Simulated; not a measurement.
We consider solid iodine, described by r²SCAN (plane waves, PAW).

Numerical settings: plane-wave cutoff 600 eV, 6×6×2 k mesh (along the axes of the cell as run), scalar-relativistic PAW data made under PBE.

Cell (measured lattice):

I is taken in the orthorhombic space group Cmce (No. 64), Pearson symbol oS8. Cell: a = 7.258 Å, b = 4.783 Å, c = 9.824 Å, α = 90.00°, β = 90.00°, γ = 90.00°. I on 8f has 1 I at 2.760 Å. (Neighbours: up to the widest gap in distance over summed covalent radii, below 1.35, at either atom.)
(The calculation used a cell of 4 atoms; values per cell refer to that cell.)

Problem. Predict the elastic constant C12, elastic constant C44, Voigt–Reuss–Hill bulk modulus, elastic constant C11, elastic constant C13, elastic constant C33 and elastic constant C66.

Solution. 
* **elastic constant C12**: 6.14 GPa
* **elastic constant C44**: 19.5 GPa
* **Voigt–Reuss–Hill bulk modulus**: 11.0 GPa
* **elastic constant C11**: 17.5 GPa
* **elastic constant C13**: 1.86 GPa
* **elastic constant C33**: 29.3 GPa
* **elastic constant C66**: 7.16 GPa

Note: the cell isn't this level's own, so it is under some stress, which shifts stiffness and frequencies.

Elastic constants are with the ions relaxed.

Spin–orbit coupling is not included.

It cost about 50 core-minutes (a rough figure) of CPU time.

The program is an electronic-structure code.
